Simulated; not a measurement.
This session for the interaction energy of a dimer with the counterpoise correction of H₄NP, SMILES NP with the program's Python interface holds a mistake.

Notebook, run cell by cell (the value of a cell's last expression is shown):

**Cell 1**
```python
import dft as az
```

**Cell 2**
```python
BASIS = "cc-pVDZ"
METHOD = "MP2"

FIRST = [
    ("N", (0.293, -0.8078, 0.1003)),
    ("P", (-0.5822, 0.7117, -0.0985)),
    ("H", (0.0225, -1.3942, -0.7032)),
    ("H", (0.01, -1.2481, 0.9218)),
    ("H", (0.2061, 1.2698, -1.1554)),
    ("H", (0.0506, 1.4688, 0.935)),
]
SECOND = [
    ("N", (2.5167, 2.1199, -3.5929)),
    ("P", (3.0605, 1.3282, -2.1124)),
    ("H", (2.7538, 1.4732, -4.3599)),
    ("H", (3.004, 2.9536, -3.721)),
    ("H", (2.0236, 0.3465, -2.0078)),
    ("H", (2.4786, 2.2187, -1.1583)),
]
```

**Cell 3**
```python
def energy(atoms, ghosts=()):
    molecule = az.Crystal.molecule()
    for symbol, xyz in atoms:
        molecule = molecule.atom(symbol, xyz)
    calc = (
        molecule
        .basis(gaussian=BASIS)
        .correlation(METHOD)
    )
    deck = calc.input()
    if ghosts:
        deck = deck.set(az.key.basis.gaussian.ghost_atoms, [{"symbol": s, "position_ang": list(xyz)} for s, xyz in ghosts])
    return az.Session.from_dict(deck).plan().execute().report["free_energy_ev"]
```

**Cell 4**
```python
# ghost atoms carry the functions of the partner
both = energy(FIRST + SECOND)
alone = energy(FIRST) + energy(SECOND)
ghosted = energy(FIRST, SECOND) + energy(SECOND, FIRST)
print(f"dimer {both:.6f} eV")
print(f"interaction, uncorrected   {(both - alone):8.3f} eV")
print(f"interaction, counterpoise  {(both - ghosted):8.3f} eV")
print(f"basis-set superposition    {(alone - ghosted):8.3f} eV")
```
Output:
```text
Traceback (most recent call last):
  File "<cell 4>", line 2, in <module>
    both = energy(FIRST + SECOND)
  File "<cell 3>", line 7, in energy
    .basis(gaussian=BASIS)
     ^^^^^
AttributeError: 'Crystal' object has no attribute 'basis'
```

Why does it end like this?

The fault: settings are called on the crystal, without .calculation(). The correction:

```diff
--- before
+++ after
@@
     calc = (
-        molecule
+        molecule.calculation()
         .basis(gaussian=BASIS)
```

Notebook, run cell by cell (the value of a cell's last expression is shown):

(earlier cells as before)

**Cell 3**
```python
def energy(atoms, ghosts=()):
    molecule = az.Crystal.molecule()
    for symbol, xyz in atoms:
        molecule = molecule.atom(symbol, xyz)
    calc = (
        molecule.calculation()
        .basis(gaussian=BASIS)
        .correlation(METHOD)
    )
    deck = calc.input()
    if ghosts:
        deck = deck.set(az.key.basis.gaussian.ghost_atoms, [{"symbol": s, "position_ang": list(xyz)} for s, xyz in ghosts])
    return az.Session.from_dict(deck).plan().execute().report["free_energy_ev"]
```

**Cell 4**
```python
# ghost atoms carry the functions of the partner
both = energy(FIRST + SECOND)
alone = energy(FIRST) + energy(SECOND)
ghosted = energy(FIRST, SECOND) + energy(SECOND, FIRST)
print(f"dimer {both:.6f} eV")
print(f"interaction, uncorrected   {(both - alone):8.3f} eV")
print(f"interaction, counterpoise  {(both - ghosted):8.3f} eV")
print(f"basis-set superposition    {(alone - ghosted):8.3f} eV")
```
Output:
```text
dimer -21649.264491 eV
interaction, uncorrected     -0.022 eV
interaction, counterpoise     0.042 eV
basis-set superposition       0.064 eV
```

Notes:
- Total energies depend on the basis set; only differences at equal settings carry meaning.
- The dimer is a generated trial pose of unrelaxed monomers, not a minimum, so the figure is no binding energy, and the basis set is small.
- Finished in 5 s on 1 thread of Arm Neoverse V1, on a shared host, peak memory 0.23 GiB.
